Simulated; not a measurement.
A nudged elastic band was laid between two geometries of BClFH + H2 (6 atoms, charge 0, multiplicity 1).

Theory: RKS PBE0-D4/def2-SVP.

* movable images: 9
* climbing image: yes
* spring: 5.0 eV/Å²
* optimiser: quadratic models (default)
* start path: through a guess of the saddle point
* force threshold: 0.03 eV/Å
* iteration limit: 55
* end points: relaxed

First end point:

```xyz
6
Properties=species:S:1:pos:R:3
B 0.010 -0.505 -0.036
F 0.035 -0.910 1.211
Cl 1.510 -0.432 -0.928
H -1.031 -0.201 -0.554
H 0.503 2.364 0.807
H 0.121 2.147 1.429
```

Last end point:

```xyz
6
Properties=species:S:1:pos:R:3
B -0.056 0.594 -0.238
F -0.075 0.339 1.694
Cl 1.602 -0.080 -0.464
H -0.963 -0.144 -0.513
H -0.143 1.791 -0.253
H 0.784 -0.035 1.702
```

Q: What changes between the two ends?

A: Bonds broken: B1–F2, H5–H6. Bonds formed: B1–H5, F2–H6. BClFH + H2 becomes BClH2 + FH.

Q: What energy profile does the band end with?

A: The forces met the threshold. The highest image is number 5 of 0 to 10, 1.79 eV above the first end and 0.56 eV above the last; the last end lies 1.24 eV above the first. A vibrational analysis at the climbing image gives one clearly imaginary mode, 1125i cm⁻¹: a first-order saddle point. The orbitals stay closed-shell, which can raise the energy where a bond breaks towards radicals; this wasn't checked here.

```json
{"image": "0", "path coordinate (Å)": "0.00", "energy (eV)": "0.00", "B1–F2 (Å)": "1.31", "H5–H6 (Å)": "0.76", "B1–H5 (Å)": "3.03"}
{"image": "1", "path coordinate (Å)": "0.43", "energy (eV)": "0.01", "B1–F2 (Å)": "1.31", "H5–H6 (Å)": "0.76", "B1–H5 (Å)": "2.68"}
{"image": "2", "path coordinate (Å)": "0.85", "energy (eV)": "0.08", "B1–F2 (Å)": "1.32", "H5–H6 (Å)": "0.76", "B1–H5 (Å)": "2.31"}
{"image": "3", "path coordinate (Å)": "1.28", "energy (eV)": "0.31", "B1–F2 (Å)": "1.33", "H5–H6 (Å)": "0.76", "B1–H5 (Å)": "1.92"}
{"image": "4", "path coordinate (Å)": "1.71", "energy (eV)": "0.98", "B1–F2 (Å)": "1.41", "H5–H6 (Å)": "0.82", "B1–H5 (Å)": "1.54"}
{"image": "5", "path coordinate (Å)": "2.14", "energy (eV)": "1.79", "B1–F2 (Å)": "1.62", "H5–H6 (Å)": "1.08", "B1–H5 (Å)": "1.32"}
{"image": "6", "path coordinate (Å)": "2.62", "energy (eV)": "1.43", "B1–F2 (Å)": "1.95", "H5–H6 (Å)": "1.57", "B1–H5 (Å)": "1.23"}
{"image": "7", "path coordinate (Å)": "3.10", "energy (eV)": "1.33", "B1–F2 (Å)": "2.11", "H5–H6 (Å)": "2.16", "B1–H5 (Å)": "1.21"}
{"image": "8", "path coordinate (Å)": "3.59", "energy (eV)": "1.32", "B1–F2 (Å)": "2.11", "H5–H6 (Å)": "2.50", "B1–H5 (Å)": "1.21"}
{"image": "9", "path coordinate (Å)": "4.07", "energy (eV)": "1.28", "B1–F2 (Å)": "2.05", "H5–H6 (Å)": "2.70", "B1–H5 (Å)": "1.20"}
{"image": "10", "path coordinate (Å)": "4.55", "energy (eV)": "1.24", "B1–F2 (Å)": "1.95", "H5–H6 (Å)": "2.83", "B1–H5 (Å)": "1.20"}
```

Q: What is the geometry of the highest image?

A: 
```xyz
6
Properties=species:S:1:pos:R:3
B 0.099 0.279 0.001
F 0.108 -0.121 1.569
Cl 1.581 -0.243 -0.805
H -0.973 0.025 -0.473
H 0.171 1.547 0.360
H 0.163 0.977 1.278
```

Q: What are the harmonic wavenumbers there?

A: 1125i, 288, 660, 769, 806, 1022, 1053, 1173, 1409, 1989, 2281, 2697 cm⁻¹.

Time of the run: 17 min on 1 thread of Intel(R) Xeon(R) Processor @ 2.50GHz (Skylake/Cascade Lake) (shared host), peak memory 0.12 GiB.
